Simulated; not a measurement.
Someone proposes this structure and relaxes it. C6H6 (intended: SMILES C1=CC2C1C=C2), flat start with 0.03 A of noise.

```xyz
12

C     -1.5270    -0.7343    -0.0131
C     -1.5292     0.7669    -0.0034
C      0.0104     0.6963    -0.0103
C      0.0365    -0.7462    -0.0273
C      1.5100    -0.7529     0.0205
C      1.5037     0.8133     0.0145
H     -2.2800    -1.5167     0.0101
H     -2.3182     1.5266    -0.0144
H     -0.0052     1.8603    -0.0273
H      0.0152    -1.9087     0.0153
H      2.3081    -1.5419     0.0165
H      2.2757     1.5372     0.0189
```
Charge 0, spin multiplicity 1.

Method: PBE0-D3(BJ)/def2-TZVP, restricted.

After 8 energy evaluations the energy has fallen by 327.1 kcal/mol and it rearranges, SMILES c1ccccc1. Against the intended bonding: No longer counted as bonds: C3–C4 (1.44 → 2.78 Å). The end point (D6h): minimum.

Final geometry:
```xyz
12

C     -1.1992    -0.6980     0.0035
C     -1.2041     0.6894    -0.0172
C     -0.0049     1.3874    -0.0207
C      0.0049    -1.3874     0.0207
C      1.2041    -0.6894     0.0172
C      1.1992     0.6980    -0.0035
H     -2.1361    -1.2434     0.0063
H     -2.1448     1.2280    -0.0307
H     -0.0087     2.4713    -0.0369
H      0.0086    -2.4713     0.0369
H      2.1448    -1.2280     0.0306
H      2.1361     1.2433    -0.0063
```

The intended structure (SMILES C1=CC2C1C=C2) lies 79.9 kcal/mol higher at this level. Bonds are judged by distance (1.2 times the sum of covalent radii, 1.32 for bridging hydrogen, 1.5 where pieces are held stiffly; atoms across a flat four-ring of two O, N, S or halogen bridges, and doubly bridged s-block atoms, are not joined).
